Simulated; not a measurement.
Rock-salt MgSe

These are PBE0-D3(BJ) (plane waves, PAW) values and carry that method's errors.

Numerical settings: plane-wave cutoff 460 eV, 8×8×8 k mesh, Fermi–Dirac smearing 0.01 eV, scalar-relativistic PAW data made under PBE.

Cell (relaxed at this level):

```
CELL_PARAMETERS angstrom
      0.00000     2.69061     2.69061
      2.69061     0.00000     2.69061
      2.69061     2.69061     0.00000
ATOMIC_POSITIONS crystal
  Mg 0.00000 0.00000 0.00000
  Se 0.50000 0.50000 0.50000
```

| Item | Value |
|---|---|
| bulk modulus | 73.3 GPa |
| band gap | 3.44 eV (on the SCF k mesh) (indirect) |
| smallest direct gap on the k points sampled | 4.56 eV |
| width of the whole s-p valence band | 14.48 eV |
| pressure derivative B′ of the bulk modulus | 4.1 |

Spin–orbit coupling is not included.

Computed values are for the static lattice.

Computing time: around 11 core-minutes (rough).
